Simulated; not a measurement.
**Reading a saddle point**

A first-order saddle point of MgH3ClO, singlet, PBE0-D4/def2-TZVP, with one imaginary mode of 1096i cm⁻¹:

Mg1  (-0.315, -0.483, -0.654)
H2  (-0.627, 1.347, -0.383)
Cl3  (-0.774, -2.143, -2.000)
H4  (0.005, 1.030, 0.423)
O5  (0.586, 0.098, 0.913)
H6  (1.125, 0.150, 1.702)
(Å)

Basis: def2-TZVPP and def2-QZVPP; cores frozen in the correlated methods. The outer core shell of Li, Na, Mg and K is correlated. The def2 sets are not built for correlating such inner shells, so the correlated values are less sure here. Extrapolation: Hartree–Fock as exp(−7.88 √X), correlation as X^−2.97.

Which contacts change along the imaginary mode, and what lies on either side? (Judge from chemistry; the calculation decides.)

Computed: The step is MgHCl ([MgH][Cl]) + H₂O → MgHClO ([OH][Mg][Cl]) + H₂, with the molecules in contact on both sides. Shortening one way: Mg1–O5, H2–H4; lengthening the same way: Mg1–H2, H4–O5.
```tsv
pair	one side (Å)	saddle (Å)	other side (Å)
Mg1–O5	2.06	1.90	1.78
H2–H4	3.60	1.07	0.76
Mg1–H2	1.70	1.88	2.25
H4–O5	0.96	1.20	2.45
```

Which side is lower, and how far does the saddle lie above each? (Judge from chemistry; the value comes from the calculation.)

The calculation gives: The side with Mg1–O5, H2–H4 short is lower by 25.0 kJ/mol; the saddle lies 79.1 kJ/mol above it and 54.1 kJ/mol above the other (CCSD(T) at an estimated basis limit (MP2 extrapolated from triple and quadruple zeta, plus CCSD(T) − MP2 in triple zeta); electronic energies).

The T1 diagnostic stays at or below 0.011.

Labels in which every atom is bracketed show which atoms are joined, not bond orders.

For scale, one of the runs: CCSD(T)/def2-TZVPP, 147 basis functions, launched by `dft run in.yaml --threads 2 --pin off --events-out ev --progress --plain --max-ram 4352MiB`. Time: 31 s of wall clock on 2 CPU threads of an AMD EPYC 7R43; the host was shared. Peak host memory: 1 GiB.
